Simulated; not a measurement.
System: 1T (CdI2-type) SnS₂. Method: r²SCAN (PAW).

### Question
Estimate the interlayer binding energy, layer repeat distance and gap between the layers that the calculation returns.

### Answer

interlayer binding energy: 3.5 meV/Å²
layer repeat distance: 6.275 Å
gap between the layers: 3.351 Å

Note: the cell comes from a level without a dispersion term, which matters for the spacing of layers, chains or molecules; the cell has widely spaced layers and the level no dispersion term, so their spacing and the moduli can rest on weak binding.

Spin–orbit coupling is not included.

The computed numbers hold no vibrational or temperature effects.

Cost on a shared machine: around 4 core-minutes (rough).
